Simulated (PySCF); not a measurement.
# Computed data sheet: 2,2-dimethylthiirane, `CC1(C)CS1`

2,2-dimethylthiirane, C4H8S.
Structure used (GFN2-xTB), in Å, numbered top down from 1:
```
atom  x, y, z in Å
C1     1.438   -0.069   -0.174
C2    -0.070   -0.062   -0.177
C3    -0.698    1.255    0.206
C4    -0.782   -1.313    0.181
S5    -0.855   -0.923   -1.579
H6     1.806    0.118    0.834
H7     1.819   -1.029   -0.515
H8     1.823    0.707   -0.832
H9    -1.782    1.201    0.127
H10   -0.343    2.049   -0.448
H11   -0.433    1.506    1.232
H12   -0.201   -2.193    0.426
H13   -1.728   -1.246    0.701
```

Some functional groups and rings: sulfide.

GFN2-xTB geometry:

| Quantity | Value |
| --- | --- |
| Point group of the GFN2-xTB geometry | Cs |
| Rotational constants A, B, C of the GFN2-xTB geometry | 5.573, 3.521, 3.043 GHz |

CAM-B3LYP/def2-SVPD ground state and vertical TDDFT (core frozen in the response) (PySCF):

| Quantity | Value |
| --- | --- |
| Dipole moment | 2.15 D |
| HOMO energy | -7.77 eV |
| LUMO energy | 1.02 eV |
| HOMO–LUMO gap | 8.79 eV |
| Lowest singlet excitation | 4.81 eV (258 nm, f = 0.000) |
| Strongest line among the 8 lowest singlet transitions | S7 at 7.90 eV (157 nm, f = 0.064) |
| Lowest triplet excitation (Tamm–Dancoff) | 4.41 eV |
| Static isotropic polarisability | 67.3 au |
| Electronic spatial extent ⟨r²⟩ about the centre of nuclear charge | 523 bohr² |

Monoisotopic mass (most abundant isotopes): 88.0347 u.

With B = h/(8π²I), that is 505.379 GHz u Å² over I, the principal moments of inertia are 90.7, 143.5 and 166.1 u Å² (most abundant isotopes); the inertial defect Ic − Ia − Ib is -68.1 u Å² (zero for a rigid planar frame, negative otherwise). The 8 singlets span 4.81 to 8.01 eV, and their oscillator strengths add up to 0.26. The rotational constants make it an asymmetric top with κ = (2B − A − C)/(A − C) = -0.62, nearer the prolate limit (−1). S1 lies 3.98 eV below the HOMO–LUMO gap; its leading configuration is HOMO→LUMO, weight 0.82. The polarisability is 9.98 Å³ as a volume (1 au = 0.148185 Å³), or 1.40 au for each of the 48 electrons. The vertical singlet–triplet gap S1 − T1 is 0.40 eV (TDDFT singlet less Tamm–Dancoff triplet; S1: HOMO→LUMO, weight 0.82; T1: HOMO→LUMO, weight 0.78). The principal polarisabilities are 63.2, 63.5 and 75.3 au; their mean is the isotropic value.

Geometry: GFN2-xTB; no solvent, vibrations or thermal averaging.

The TDDFT CAM-B3LYP/def2-SVPD run behind this (13 atoms in its input) took 20 s (wall time) on one thread (processor not recorded).
